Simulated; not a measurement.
ClO, multiplicity 2 (the spin of the measured ground state), most abundant isotopes (15.9949 and 34.9689 u). Constants from fifth-degree fits in 1/R to seven points on the lowest solution found; no spin–orbit coupling, no relativity up to Kr; ω_e x_e and α_e move by some per cent with the fit.

Correlated levels freeze the cores.

The values were computed with an electronic-structure code. Values without a source in brackets are computed.

Total energies (hartree; each atom in its lowest state at that level) and vibrational constants (cm⁻¹):

| level | E(ClO) at r_e | E(O) | E(Cl) | ω_e | ω_e x_e |
|---|---|---|---|---|---|
| PBE/def2-TZVPP | -535.096877 | -75.009672 | -459.958430 | 863 | 4.6 |
| B3LYP/def2-TZVPP | -535.367816 | -75.096275 | -460.167005 | 857 | 4.6 |
| wB97M-V/def2-TZVPP | -535.308069 | -75.077171 | -460.125172 | 897 | 4.9 |
| CCSD(T)/def2-QZVPP | -534.787149 | -74.994067 | -459.695345 | 854 | 5.3 |

**Question.** Work out D_e and D₀ in eV.

**Answer.** 
D_e = E(O) + E(Cl) − E(molecule), times 27.2114 eV; D₀ = D_e − (ω_e/2 − ω_e x_e/4)/8065.54.
- PBE/def2-TZVPP: D_e = 3.504, zero point 0.053, D₀ = 3.451 eV
- B3LYP/def2-TZVPP: D_e = 2.845, zero point 0.053, D₀ = 2.792 eV
- wB97M-V/def2-TZVPP: D_e = 2.877, zero point 0.055, D₀ = 2.822 eV
- CCSD(T)/def2-QZVPP: D_e = 2.660, zero point 0.053, D₀ = 2.607 eV
No counterpoise correction is made.
